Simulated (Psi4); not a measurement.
# A workflow on C3H4O3 (ethylene carbonate)

We compute a structure relaxation (singlet C3H4O3, BP86-D3(BJ)/STO-3G), then the energy (doublet [C3H4O3]+, UBP86-D3(BJ)/STO-3G), then a structure relaxation (doublet [C3H4O3]+, UBP86-D3(BJ)/STO-3G), then a structure relaxation (doublet [C3H4O3]+, UBP86-D3(BJ)/STO-3G), then a geometry optimisation (doublet [C3H4O3]+, UBP86-D3(BJ)/STO-3G), then a structure relaxation (doublet [C3H4O3]+, UBP86-D3(BJ)/STO-3G) of C3H4O3. 

The calculation is run with Psi4 1.11.

### Step 1. The molecule

C3H4O3 has 10 atoms, charge 0, and is taken as a singlet. As SMILES, `O=C1OCCO1`. The shape is that of a PBE0-D4/def2-TZVP optimisation. The run starts from this shape.

Bond lengths: O1–C2 1.184 Å, C2–O3 1.350 Å, O3–C4 1.421 Å, C4–C5 1.522 Å, C2–O6 1.350 Å, C5–O6 1.421 Å, C4–H7 1.093 Å, C4–H8 1.089 Å, C5–H9 1.089 Å, C5–H10 1.093 Å. Some angles: O1–C2–O3 124.8°, O1–C2–O6 124.8°, O3–C2–O6 110.3°, C2–O3–C4 109.5°, O3–C4–C5 102.8°, C4–C5–O6 102.8°, C2–O6–C5 109.5°, O3–C4–H7 108.9°, O3–C4–H8 109.0°, C5–C4–H7 112.6°.

### Step 2. A structure relaxation at BP86-D3(BJ)/STO-3G (density fitting) (run 1)

Input file c3h4o3.in:

```
memory 1600 MB

molecule system {
  0 1
  O     -1.451010    -0.478810     2.201590
  C     -0.809830    -0.267220     1.228740
  O     -0.841800    -1.015900     0.106160
  C      0.176270    -0.580640    -0.784680
  C      0.512830     0.808030    -0.260860
  O      0.057210     0.757030     1.084260
  H      1.022300    -1.270050    -0.720380
  H     -0.217340    -0.580450    -1.800170
  H      1.579100     1.029830    -0.266000
  H     -0.027740     1.598220    -0.788650
}

set {
  basis STO-3G
}

energy_value, wavefunction = opt("bp86-d3bj2b", return_wfn=True)
```

The run is started by

```sh
$ psi4 -n 1 c3h4o3.in c3h4o3.out
```

c3h4o3.out:

```text
Psi4 1.11 release

gradient() will perform analytic gradient computation.

   => Loading Basis Set <=

    Name: STO-3G
    Role: ORBITAL
    Keyword: BASIS

   => BP86-D3(BJ): Empirical Dispersion <=

        s6 =       1.000000
        s8 =       3.282200
        a1 =       0.394600
        a2 =       4.851600

         ---------------------------------------------------------
                                   SCF
                              RKS Reference
                        1 Threads,   1525 MiB Core
         ---------------------------------------------------------

  ==> Geometry <==

    Molecular point group: c1
    Full point group: C1

    Geometry (in Angstrom), charge = 0, multiplicity = 1:

       Center              X                  Y                   Z               Mass
    ------------   -----------------  -----------------  -----------------  -----------------
         O           -1.055261324356    -0.348226372947     1.601129766967    15.994914619570
         C           -0.414081324356    -0.136636372947     0.628279766967    12.000000000000
         O           -0.446051324356    -0.885316372947    -0.494300233033    15.994914619570
[... 6 lines of this table left out ...]
         H            0.368008675644     1.728803627053    -1.389110233033     1.007825032230

  Running in c1 symmetry.

  Rotational constants: A =      0.27202  B =      0.12967  C =      0.09154 [cm^-1]
  Rotational constants: A =   8154.97185  B =   3887.47368  C =   2744.29890 [MHz]
  Nuclear repulsion =  247.732191955918381

  Charge       = 0
  Multiplicity = 1
  Electrons    = 46
  Nalpha       = 23
  Nbeta        = 23

  ==> Algorithm <==

  SCF Algorithm Type is DF.
  DIIS enabled.
  MOM disabled.
  Fractional occupation disabled.
  Guess Type is SAD.
  Energy threshold   = 1.00e-08
  Density threshold  = 1.00e-08
  Integral threshold = 1.00e-12

  ==> Primary Basis <==

  Basis Set: STO-3G
    Blend: STO-3G
    Number of shells: 22
    Number of basis functions: 34
    Number of Cartesian functions: 34
    Spherical Harmonics?: true
    Max angular momentum: 1

  ==> DFT Potential <==

   => LibXC <=

    Version 7.1.2

   => Composite Functional: BP86-D3BJ2B <=

    BP86 GGA Exchange-Correlation Functional

    Deriv               =              1
    GGA                 =           TRUE
    Meta                =          FALSE

    Exchange Hybrid     =          FALSE
    MP2 Hybrid          =          FALSE

   => Exchange Functionals <=

    1.0000     XC_GGA_X_B88

   => Correlation Functionals <=

    1.0000     XC_GGA_C_P86

   => LibXC Density Thresholds  <==

    XC_GGA_C_P86:  1.00E-15
    XC_GGA_X_B88:  1.00E-15

   => Molecular Quadrature <=

    Radial Scheme          =       TREUTLER
    Pruning Scheme         =           NONE
    Nuclear Scheme         =       TREUTLER

    Blocking Scheme        =         OCTREE
    BS radius alpha        =              1
    Pruning alpha          =              1
    Radial Points          =             75
    Spherical Points       =            302
    Total Points           =         210195
    Total Blocks           =           1640
    Max Points             =            256
    Max Functions          =             33
    Weights Tolerance      =       1.00E-15

   => Loading Basis Set <=

    Name: (STO-3G AUX)
    Role: JKFIT
    Keyword: DF_BASIS_SCF

  ==> Integral Setup <==

  DFHelper Memory: AOs need 0.007 GiB; user supplied 0.937 GiB.
  SCF_SUBTYPE=INCORE selected. In-core MEM_DF algorithm will be used.
  Using in-core AOs.

  ==> MemDFJK: Density-Fitted J/K Matrices <==

    J tasked:                   Yes
    K tasked:                    No
    wK tasked:                   No
    Memory [MiB]:               959
    Algorithm:                 Core
    Schwarz Cutoff:           1E-12
    Mask sparsity (%):       1.5571
    Fitting Condition:        1E-10

   => Auxiliary Basis Set <=

  Basis Set: (STO-3G AUX)
    Blend: DEF2-UNIVERSAL-JKFIT
    Number of shells: 174
    Number of basis functions: 528
    Number of Cartesian functions: 626
    Spherical Harmonics?: true
    Max angular momentum: 4

  Cached 100.0% of DFT collocation blocks in 0.180 [GiB].

  Minimum eigenvalue in the overlap matrix is 2.1565302739E-01.
  Reciprocal condition number of the overlap matrix is 8.8536513033E-02.
    Using symmetric orthogonalization.

  ==> Pre-Iterations <==

  SCF Guess: Superposition of Atomic Densities via on-the-fly atomic UHF (no occupation information).

   -------------------------
    Irrep   Nso     Nmo
   -------------------------
     A         34      34
   -------------------------
    Total      34      34
   -------------------------

  ==> Iterations <==

                           Total Energy        Delta E     RMS |[F,P]|

[... 6 lines left out ...]
   @DF-RKS iter   6:  -337.86143782683263   -2.73762e-05   6.88142e-05 DIIS
[... 35 lines left out ...]
  @DF-RKS Final Energy:  -337.86144102722659
[... 9 lines left out ...]
    Total Energy =                       -337.8614410272265900
[... 145 lines left out ...]
	   Step    Total Energy     Delta E     Max Force     RMS Force      Max Disp      RMS Disp   ~
[... 144 lines left out ...]
   @DF-RKS iter   3:  -337.89755617615981   -1.10165e-01   2.17762e-03 DIIS/ADIIS
[... 6 lines left out ...]
   @DF-RKS iter  10:  -337.90115403079926   -3.41061e-13   9.85040e-09 DIIS
[... 20 lines left out ...]
    DFT Exchange-Correlation Energy =     -43.4761349649230553
[... 62 lines left out ...]
    Weights Tolerance      =       1.00E-15
[... 148 lines left out ...]
   @DF-RKS iter   0:  -337.88006628800201   -3.37880e+02   2.54006e-03
[... 6 lines left out ...]
   @DF-RKS iter   7:  -337.90275000289785   -1.01031e-08   8.66269e-07 DIIS
[... 20 lines left out ...]
    Nuclear Repulsion Energy =            234.7168676303013797
[... 20 lines left out ...]
 Dipole X            :         -3.1216071            3.8815625            0.7599553
[... 101 lines left out ...]
	  Convergence Criteria     1.00e-06 *    3.00e-04 *             o    1.20e-03 *             o
[... 95 lines left out ...]
   @DF-RKS iter   4:  -337.90293683812314   -2.65347e-06   1.70670e-05 DIIS
[... 6 lines left out ...]
  Energy and wave function converged.
[... 20 lines left out ...]
    Empirical Dispersion Energy =          -0.0099981525002626
[... 109 lines left out ...]
	                                 ==> Convergence Check <==
[... 101 lines left out ...]
   @DF-RKS iter   1:  -337.90296345359928   -1.80466e-03   1.20034e-04 DIIS/ADIIS
[... 6 lines left out ...]
   @DF-RKS iter   8:  -337.90297873149677   -5.91172e-12   1.67749e-08 DIIS
[... 20 lines left out ...]
    Two-Electron Energy =                 399.4057535492555076
[... 20 lines left out ...]
 Dipole Z            :          4.7801600           -5.9280503           -1.1478903
[... 189 lines left out ...]
                           Total Energy        Delta E     RMS |[F,P]|
[... 7 lines left out ...]
   @DF-RKS iter   6:  -337.90299992905233   -4.73574e-09   7.62928e-07 DIIS
[... 20 lines left out ...]
    Nuclear Repulsion Energy =            233.9741144568644984
[... 20 lines left out ...]
 Dipole X            :         -3.1581445            3.9144719            0.7563274
[... 101 lines left out ...]
	  Convergence Criteria     1.00e-06 *    3.00e-04 *             o    1.20e-03 *             o
[... 95 lines left out ...]
   @DF-RKS iter   4:  -337.90300134795359   -2.78330e-06   1.43681e-05 DIIS
[... 12 lines left out ...]
    Final Occupation by Irrep:
[... 14 lines left out ...]
    VV10 Nonlocal Energy =                  0.0000000000000000
[... 110 lines left out ...]
	Measures of convergence in internal coordinates in au.
[... 117 lines left out ...]
   @DF-RKS iter   2:  -337.90297146748122    1.55877e-05   2.12963e-04 DIIS/ADIIS
[... 6 lines left out ...]
   @DF-RKS iter   9:  -337.90300392827464   -2.89901e-12   3.45738e-09 DIIS
[... 20 lines left out ...]
    DFT Exchange-Correlation Energy =     -43.4493223675522842
[... 62 lines left out ...]
    Weights Tolerance      =       1.00E-15
[... 148 lines left out ...]
   @DF-RKS iter   0:  -337.90241669259609   -3.37902e+02   4.09242e-04
[... 6 lines left out ...]
   @DF-RKS iter   7:  -337.90301419700319   -1.16302e-10   5.98675e-08 DIIS
[... 20 lines left out ...]
    One-Electron Energy =                -927.6618050764693635
[... 20 lines left out ...]
 Dipole Y            :         -1.0444970            1.2952705            0.2507735
[... 170 lines left out ...]
    Weights Tolerance      =       1.00E-15
[... 26 lines left out ...]
   @DF-RKS iter   5:  -337.90301521657921   -1.19869e-08   5.21943e-07 DIIS
[... 17 lines left out ...]
  @DF-RKS Final Energy:  -337.90301521678094
[... 9 lines left out ...]
    Total Energy =                       -337.9030152167809433
[... 114 lines left out ...]
	   Step    Total Energy     Delta E     Max Force     RMS Force      Max Disp      RMS Disp
[... 96 lines left out ...]
   @DF-RKS iter   3:  -337.90301375068611    5.18007e-07   3.82977e-05 DIIS
[... 6 lines left out ...]
  Energy and wave function converged.
[... 17 lines left out ...]
    Virtual:

      24A      0.082587    25A      0.149145    26A      0.203712
      27A      0.214754    28A      0.286530    29A      0.294706
      30A      0.335721    31A      0.364955    32A      0.393508
      33A      0.415492    34A      0.536633

    Final Occupation by Irrep:
              A
    DOCC [    23 ]
    NA   [    23 ]
    NB   [    23 ]

  @DF-RKS Final Energy:  -337.90301475022540

   => Energetics <=

    Nuclear Repulsion Energy =            233.8978161485885607
    One-Electron Energy =                -927.6115496133411398
    Two-Electron Energy =                 399.2693994610524442
    DFT Exchange-Correlation Energy =     -43.4487052446701227
    Empirical Dispersion Energy =          -0.0099755018551829
    VV10 Nonlocal Energy =                  0.0000000000000000
    Total Energy =                       -337.9030147502253953

Computation Completed

Properties will be evaluated at   0.000000,   0.000000,   0.000000 [a0]

Properties computed using the SCF density matrix

 Multipole Moments:

 ------------------------------------------------------------------------------------
     Multipole            Electronic (a.u.)      Nuclear  (a.u.)        Total (a.u.)
 ------------------------------------------------------------------------------------

 L = 1.  Multiply by 2.5417464519 to convert [e a0] to [Debye]
 Dipole X            :         -3.1688333            3.9278691            0.7590358
 Dipole Y            :         -1.0456608            1.2961207            0.2504599
 Dipole Z            :          4.8080469           -5.9597017           -1.1516548
 Magnitude           :                                                    1.4018467

 ------------------------------------------------------------------------------------

	total time  =          3 seconds =       0.05 minutes

         ------------------------------------------------------------
                                   SCF GRAD
         ------------------------------------------------------------

  ==> Geometry <==

    Molecular point group: c1
    Full point group: C1

    Geometry (in Angstrom), charge = 0, multiplicity = 1:

       Center              X                  Y                   Z               Mass
    ------------   -----------------  -----------------  -----------------  -----------------
         O           -1.113682580780    -0.367474711116     1.689730550374    15.994914619570
         C           -0.434787635417    -0.143479816192     0.659718551595    12.000000000000
         O           -0.313485360299    -1.083704979325    -0.453405904394    15.994914619570
[... 6 lines of this table left out ...]
         H            0.566096476799     1.783710059561    -1.563456124607     1.007825032230

  Nuclear repulsion =  233.897816148588561

   => Molecular Quadrature <=

    Radial Scheme          =       TREUTLER
    Pruning Scheme         =           NONE
    Nuclear Scheme         =       TREUTLER

    Blocking Scheme        =         OCTREE
    BS radius alpha        =              1
    Pruning alpha          =              1
    Radial Points          =             75
    Spherical Points       =            302
    Total Points           =         210642
    Total Blocks           =           1650
    Max Points             =            256
    Max Functions          =             33
    Weights Tolerance      =       1.00E-15

  -Total Gradient:
     Atom            X                  Y                   Z
    ------   -----------------  -----------------  -----------------
       1       -0.000000373160     0.000001383177    -0.000002972336
       2       -0.000026305531    -0.000011517973     0.000047856951
       3        0.000025269652     0.000029383071    -0.000069414457
[... 6 lines of this table left out ...]
      10        0.000015335640     0.000008377255    -0.000000173065

	total time  =          0 seconds =       0.00 minutes

    			-----------------------------------------

    			 OPTKING 3.0: for geometry optimizations

    			        with contributions from

    			-----------------------------------------

	                            ===> Fragment 1 <==

	 Z (Atomic Numbers)          Masses                          Geom
	       8.000000            15.994915         -2.10455507 -0.69442656  3.19312797
	       6.000000            12.000000         -0.82162955 -0.27113756  1.24668738
	       8.000000            15.994915         -0.59240148 -2.04790561 -0.85681298
[... 6 lines of this table left out ...]
	       1.000000             1.007825          1.06976730  3.37072350 -2.95450388

	 - Coordinate -           - BOHR/RAD -       - ANG/DEG -
	 R(1,2)           =         2.369325           1.253793
	 R(2,3)           =         2.762999           1.462116
	 R(2,6)           =         2.762997           1.462115
[... 42 lines of this table left out ...]
	 D(8,4,5,10)      =         0.061381           3.516851

	        --- Internal Coordinate Step in ANG or DEG, aJ/ANG or AJ/DEG ---
	-------------------------------------------------------------------------------
	           Coordinate      Previous         Force          Change          New
	           ----------      --------        ------          ------        ------
	               R(1,2)       1.25379        0.00002        0.00001       1.25380
	               R(2,3)       1.46212       -0.00021       -0.00007       1.46204
	               R(2,6)       1.46212       -0.00020       -0.00007       1.46204
[... 42 lines of this table left out ...]
	          D(8,4,5,10)       3.51685       -0.00000       -0.72166       2.79519
	-------------------------------------------------------------------------------

	                                 ==> Convergence Check <==

	Measures of convergence in internal coordinates in au.

	Criteria marked as inactive (o), active & met (*), and active & unmet ( ).

	----------------------------------------------------------------------------------------------
	   Step    Total Energy     Delta E     Max Force     RMS Force      Max Disp      RMS Disp
	----------------------------------------------------------------------------------------------
	  Convergence Criteria     1.00e-06 *    3.00e-04 *             o    1.20e-03 *             o
	----------------------------------------------------------------------------------------------
	    11    -337.90301475    4.67e-07 *    5.33e-05 *    1.55e-05 o    1.31e-02      6.91e-03 o  ~
	----------------------------------------------------------------------------------------------

Next Geometry in Ang
	Fragment 1 (Ang)

	    O  -1.1137539764  -0.3674790887   1.6897902266
	    C  -0.4347828674  -0.1435184422   0.6598118605
	    O  -0.3065957883  -1.0873150747  -0.4494158486
[... 6 lines of this table left out ...]
	    H   0.5723391844   1.7838720546  -1.5663407929

    Final optimized geometry and variables:
    Molecular point group: c1
    Full point group: C1

    Geometry (in Angstrom), charge = 0, multiplicity = 1:

    O           -1.113682580780    -0.367474711116     1.689730550374
    C           -0.434787635417    -0.143479816192     0.659718551595
    O           -0.313485360299    -1.083704979325    -0.453405904394
[... 6 lines of this table left out ...]
    H            0.566096476799     1.783710059561    -1.563456124607

    Psi4 run time: 0:00:37.34

[set-up sections that repeat, and orbital energies of the middle runs, are left out above]
```

On the terminal:

```text
Optimizer: Optimization complete!
```

Wall time 39 s (1 thread of INTEL XEON PLATINUM 8581C at 2.10GHz (Emerald Rapids), shared host); peak memory 0.45 GiB.

Steps, from the record of the run:

```
step  energy from the first frame kept (eV)  largest force (eV/Å)
   0                                 0.0000                7.8251
   1                                -1.0806                1.2485
   2                                -1.1241                0.4429
   3                                -1.1292                0.0828
   4                                -1.1303                0.0380
   5                                -1.1309                0.0574
   6                                -1.1309                0.0795
   7                                -1.1310                0.0936
   8                                -1.1313                0.0274
   9                                -1.1313                0.0084
  10                                -1.1313                0.0049
```

After the run. Bond lengths: O1–C2 1.254 Å, C2–O3 1.462 Å, O3–C4 1.489 Å, C4–C5 1.578 Å, C2–O6 1.462 Å, C5–O6 1.489 Å, C4–H7 1.118 Å, C4–H8 1.118 Å, C5–H9 1.118 Å, C5–H10 1.118 Å. Some angles: O1–C2–O3 123.7°, O1–C2–O6 123.7°, O3–C2–O6 112.5°, C2–O3–C4 107.1°, O3–C4–C5 106.6°, C4–C5–O6 106.6°, C2–O6–C5 107.1°, O3–C4–H7 109.0°, O3–C4–H8 108.9°, C5–C4–H7 111.7°.

### Step 3. The doublet cation: the energy at UBP86-D3(BJ)/STO-3G (density fitting) (run 2)

Input file input.in:

```
memory 1.6 GB

molecule {
  1 2
  O
  C 1 R2
  O 2 R3 1 A3
  C 3 R4 2 A4 1 D4
  C 4 R5 3 A5 2 D5
  O 2 R6 1 A6 3 D6
  H 4 R7 3 A7 2 D7
  H 4 R8 7 A8 3 D8
  H 5 R9 6 A9 2 D9
  H 5 R10 9 A10 6 D10

  R2 = 1.253793
  R3 = 1.462117
  A3 = 123.74288
  R4 = 1.48856
  A4 = 107.05392
  D4 = -178.82239
  R5 = 1.57808
  A5 = 106.62663
  D5 = -2.90558
  R6 = 1.462114
  A6 = 123.7429
  D6 = 179.99702
  R7 = 1.11829
  A7 = 109.02823
  D7 = 117.82241
  R8 = 1.117682
  A8 = 108.73145
  D8 = -118.58397
  R9 = 1.117682
  A9 = 108.88346
  D9 = -123.6889
  R10 = 1.11829
  A10 = 108.7314
  D10 = 118.67511
  units angstrom
}

set globals {
  reference uks
}

result, w = energy('bp86-d3(bj)/STO-3G', return_wfn=True)
print_variables()
```

The run is started by

```sh
$ psi4 -i input.in -o input.out -n 1
```

input.out, shortened:

```text
[...]
  Running in c1 symmetry.
[...]
  Nuclear repulsion =  233.897805380814845
[...]
  Multiplicity = 2
[...]
  Nalpha       = 23
  Nbeta        = 22
[...]
    Number of basis functions: 34
[...]
   @DF-UKS iter   1:  -337.38001541462438   -1.86297e+00   1.70233e-02 DIIS/ADIIS
[...]
   @DF-UKS iter  94:  -337.62047059638837   -1.44263e-09   5.27803e-08 DIIS
[...]
   @S^2 Observed:                7.548450632E-01
[...]
  @DF-UKS Final Energy:  -337.62047059638837
   => Energetics <=
    Nuclear Repulsion Energy =            233.8978053808148445
    One-Electron Energy =                -913.8442842577512693
    Two-Electron Energy =                 385.1391549028206782
    DFT Exchange-Correlation Energy =     -42.8031711209630430
    Empirical Dispersion Energy =          -0.0099755013095562
    VV10 Nonlocal Energy =                  0.0000000000000000
    Total Energy =                       -337.6204705963883725
  UHF NO Occupations:
  HONO-2 :   21  A 1.9994063
  HONO-1 :   22  A 1.9983703
[...]
```

Run time: 32 s. Hardware: 1 thread of INTEL XEON PLATINUM 8581C at 2.10GHz (Emerald Rapids), shared host; peak memory 0.41 GiB.

[end of part 1 of 3]
